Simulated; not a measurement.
Polycrystal shear modulus of graphite at several levels of theory

No measured value is used here. The modulus is the Voigt–Reuss–Hill average, the mean of an upper and a lower bound. In graphite these lie very far apart (LDA: 225 and 9.7 GPa), so the average mostly reflects the stiff layers and doesn't predict the stiffness of a real polycrystal.

```json
[
 {"level (code)": "LDA", "value (GPa)": "117", "cell (Å³/atom)": "8.61"},
 {"level (code)": "PBE", "value (GPa)": "82.2", "cell (Å³/atom)": "11.49"},
 {"level (code)": "PBEsol", "value (GPa)": "(withheld)", "cell (Å³/atom)": "9.53"},
 {"level (code)": "PBE-D3(BJ)", "value (GPa)": "113", "cell (Å³/atom)": "8.87"},
 {"level (code)": "PBE-D4", "value (GPa)": "116", "cell (Å³/atom)": "8.73"},
 {"level (code)": "rVV10", "value (GPa)": "113", "cell (Å³/atom)": "8.89"},
 {"level (code)": "r²SCAN", "value (GPa)": "(withheld)", "cell (Å³/atom)": "9.22"},
 {"level (code)": "r²SCAN-D4", "value (GPa)": "119", "cell (Å³/atom)": "8.80"},
 {"level (code)": "r²SCAN+rVV10", "value (GPa)": "(withheld)", "cell (Å³/atom)": "8.72"}
]
```

Question: What belongs in the gaps?

Answer: 
- PBEsol, value (GPa): 101
- r²SCAN, value (GPa): 111
- r²SCAN+rVV10, value (GPa): 121

LDA: LDA has no dispersion term either, though it tends to give short spacings of layers, chains or molecules. PBE, PBEsol, r²SCAN: the cell comes from a level without a dispersion term, which matters for the spacing of layers, chains or molecules. PBE-D3(BJ), PBE-D4, r²SCAN-D4: the dispersion coefficients are held fixed in the derivatives. Each level is taken at its own relaxed cell. Cutoffs differ between the levels. The program's density-functional and Hartree–Fock values are scalar-relativistic unless marked +SOC, with PAW data made under PBE.
